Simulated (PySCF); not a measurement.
# CF (SMILES [C]F) at UHF/3-21G

Aim: the vertical doublet–quartet gap of CF at UHF/3-21G, from 2 runs. Input form: a Python script.

Program for the calculation: PySCF 2.14.0.

4 further runs of the same task are left out: 4 set aside as unsound or not needed. Runs told in other sessions of the task aren't counted.

## Step 1: The structure to begin with

CF: 2 atoms, total charge 0, spin state doublet. SMILES: `[C]F`. Geometry: relaxed at GFN2-xTB.

Bond lengths: C1–F2 1.274 Å.

## Step 2: A single-point energy at UHF/3-21G

input.py reads:

```python
# CF
from pyscf import gto, scf

mol = gto.M(
    atom=[
    ('C', (0.000000, 0.000000, 0.000000)),
    ('F', (0.000000, 0.000000, 1.274400)),
],
    max_memory=1860,
    spin=1,
    basis='3-21g',
    charge=0,
    verbose=4,
)

hf = scf.UHF(mol)
hf.conv_tol = 1e-10
hf.kernel()
if not hf.converged:
    hf = hf.newton().run(hf.mo_coeff, hf.mo_occ)

energy = hf.e_tot
print('Final energy', energy)
```

Command:

```console
$ OMP_NUM_THREADS=1 python input.py
```

What it wrote:

```text
PySCF version 2.14.0

[INPUT] num. atoms = 2
[INPUT] num. electrons = 15
[INPUT] charge = 0
[INPUT] spin (= nelec alpha-beta = 2S) = 1
[INPUT] symmetry False subgroup None
[INPUT] Mole.unit = angstrom
[INPUT] Symbol           X                Y                Z      unit          X                Y                Z       unit  Magmom
[INPUT]  1 C      0.000000000000   0.000000000000   0.000000000000 AA    0.000000000000   0.000000000000   0.000000000000 Bohr   0.0
[INPUT]  2 F      0.000000000000   0.000000000000   1.274400000000 AA    0.000000000000   0.000000000000   2.408266973146 Bohr   0.0

nuclear repulsion = 22.4227631745763
number of shells = 10
number of NR pGTOs = 30
number of NR cGTOs = 18
basis = 3-21g
ecp = {}

******** <class 'pyscf.scf.uhf.UHF'> ********
method = UHF
initial guess = minao
damping factor = 0
level_shift factor = 0
DIIS = <class 'pyscf.scf.diis.CDIIS'>
diis_start_cycle = 1
diis_space = 8
diis_damp = 0
SCF conv_tol = 1e-10
SCF conv_tol_grad = None
SCF max_cycles = 50
direct_scf = True
direct_scf_tol = 1e-13
number electrons alpha = 8  beta = 7
Set gradient conv threshold to 1e-05
init E= -136.325956068556

[... the frontier-level lines of each cycle are left out ...]


cycle= 1 E= -136.384081107552  delta_E= -0.0581  |g|= 0.273  |ddm|= 1.13
cycle= 2 E= -136.416463029992  delta_E= -0.0324  |g|= 0.15  |ddm|= 0.295
cycle= 3 E= -136.423810863663  delta_E= -0.00735  |g|= 0.035  |ddm|= 0.0855
cycle= 4 E= -136.424624511217  delta_E= -0.000814  |g|= 0.00998  |ddm|= 0.0367
cycle= 5 E= -136.424766246546  delta_E= -0.000142  |g|= 0.00241  |ddm|= 0.0209
cycle= 6 E= -136.424775062472  delta_E= -8.82e-06  |g|= 0.000801  |ddm|= 0.00533
cycle= 7 E= -136.424776005418  delta_E= -9.43e-07  |g|= 0.000259  |ddm|= 0.00145
cycle= 8 E= -136.424776136502  delta_E= -1.31e-07  |g|= 6.39e-05  |ddm|= 0.000526
cycle= 9 E= -136.424776145115  delta_E= -8.61e-09  |g|= 1.55e-05  |ddm|= 0.000151
cycle= 10 E= -136.424776145541  delta_E= -4.26e-10  |g|= 5.08e-06  |ddm|= 3.94e-05
cycle= 11 E= -136.424776145582  delta_E= -4.08e-11  |g|= 1.35e-06  |ddm|= 1.43e-05
Extra cycle  E= -136.424776145584  delta_E= -2.07e-12  |g|= 8e-07  |ddm|= 1.82e-06
converged SCF energy = -136.424776145584  <S^2> = 0.75473605  2S+1 = 2.0047305
Final energy -136.42477614558385
```

Wall time 0.64 s (1 thread of Arm Neoverse V1, shared host); peak memory 0.096 GiB.

## Step 3: The quartet at the same level

input.xyz reads:

```xyz
2
CF
C      0.000000     0.000000     0.000000
F      0.000000     0.000000     1.274400
```

run.py reads:

```python
from pyscf import gto, scf

system = gto.Mole()
system.atom = 'input.xyz'
system.max_memory = 1860
system.verbose = 4
system.basis = '3-21g'
system.spin = 3
system.build()

hf = scf.UHF(system)
hf.conv_tol = 1e-10
hf.kernel()
if not hf.converged:
    hf = hf.newton().run(hf.mo_coeff, hf.mo_occ)

e_final = hf.e_tot
print(f'total energy: {e_final:.8f} hartree')
```

Command:

```console
$ OMP_NUM_THREADS=1 python run.py
```

What it wrote:

```text
PySCF version 2.14.0

[INPUT] num. atoms = 2
[INPUT] num. electrons = 15
[INPUT] charge = 0
[INPUT] spin (= nelec alpha-beta = 2S) = 3
[INPUT] symmetry False subgroup None
[INPUT] Mole.unit = angstrom
[INPUT] Symbol           X                Y                Z      unit          X                Y                Z       unit  Magmom
[INPUT]  1 C      0.000000000000   0.000000000000   0.000000000000 AA    0.000000000000   0.000000000000   0.000000000000 Bohr   0.0
[INPUT]  2 F      0.000000000000   0.000000000000   1.274400000000 AA    0.000000000000   0.000000000000   2.408266973146 Bohr   0.0

nuclear repulsion = 22.4227631745763
number of shells = 10
number of NR pGTOs = 30
number of NR cGTOs = 18
basis = 3-21g
ecp = {}

******** <class 'pyscf.scf.uhf.UHF'> ********
method = UHF
initial guess = minao
damping factor = 0
level_shift factor = 0
DIIS = <class 'pyscf.scf.diis.CDIIS'>
diis_start_cycle = 1
diis_space = 8
diis_damp = 0
SCF conv_tol = 1e-10
SCF conv_tol_grad = None
SCF max_cycles = 50
direct_scf = True
direct_scf_tol = 1e-13
number electrons alpha = 9  beta = 6
Set gradient conv threshold to 1e-05
init E= -136.325956068556
[... the frontier-level lines of each cycle are left out ...]


cycle= 1 E= -136.268902086925  delta_E= 0.0571  |g|= 0.298  |ddm|= 1.33
cycle= 2 E= -136.331687579153  delta_E= -0.0628  |g|= 0.0886  |ddm|= 0.349
cycle= 3 E= -136.338677647986  delta_E= -0.00699  |g|= 0.0521  |ddm|= 0.0806
cycle= 4 E= -136.340793283118  delta_E= -0.00212  |g|= 0.0217  |ddm|= 0.0495
cycle= 5 E= -136.341639895378  delta_E= -0.000847  |g|= 0.0114  |ddm|= 0.0393
cycle= 6 E= -136.34190063799  delta_E= -0.000261  |g|= 0.0023  |ddm|= 0.0309
cycle= 7 E= -136.34190706445  delta_E= -6.43e-06  |g|= 0.000421  |ddm|= 0.00456
cycle= 8 E= -136.341907250903  delta_E= -1.86e-07  |g|= 9.69e-05  |ddm|= 0.000599
cycle= 9 E= -136.341907265406  delta_E= -1.45e-08  |g|= 2.6e-05  |ddm|= 0.000174
cycle= 10 E= -136.341907266276  delta_E= -8.69e-10  |g|= 4.33e-06  |ddm|= 4.81e-05
cycle= 11 E= -136.34190726629  delta_E= -1.4e-11  |g|= 6.34e-07  |ddm|= 5.32e-06
Extra cycle  E= -136.34190726629  delta_E= -1.71e-13  |g|= 2.67e-07  |ddm|= 6.23e-07
converged SCF energy = -136.34190726629  <S^2> = 3.7541078  2S+1 = 4.0020534
total energy: -136.34190727 hartree
```

Run time: 0.67 s. Hardware: 1 thread of Arm Neoverse V1, shared host; peak memory 0.096 GiB.

## Step 4: Summary of results

Level: UHF/3-21G.

| quantity | value |
| --- | --- |
| doublet: total energy | -136.42478 Eh |
| doublet: dipole moment | 0.18 D |
| doublet: HOMO energy (highest over α and β) | -10.56 eV |
| doublet: LUMO energy (lowest over α and β) | 2.31 eV |
| doublet: ⟨S²⟩ | 0.755 |
| quartet: total energy | -136.34191 Eh |
| quartet: dipole moment | 1.37 D |
| quartet: HOMO energy (highest over α and β) | -11.30 eV |
| quartet: LUMO energy (lowest over α and β) | 0.46 eV |
| quartet: ⟨S²⟩ | 3.754 |
| vertical energy of the quartet above the doublet | 2.255 eV |

In words: At this shape the quartet lies 2.25 eV (52 kcal/mol) above the doublet.
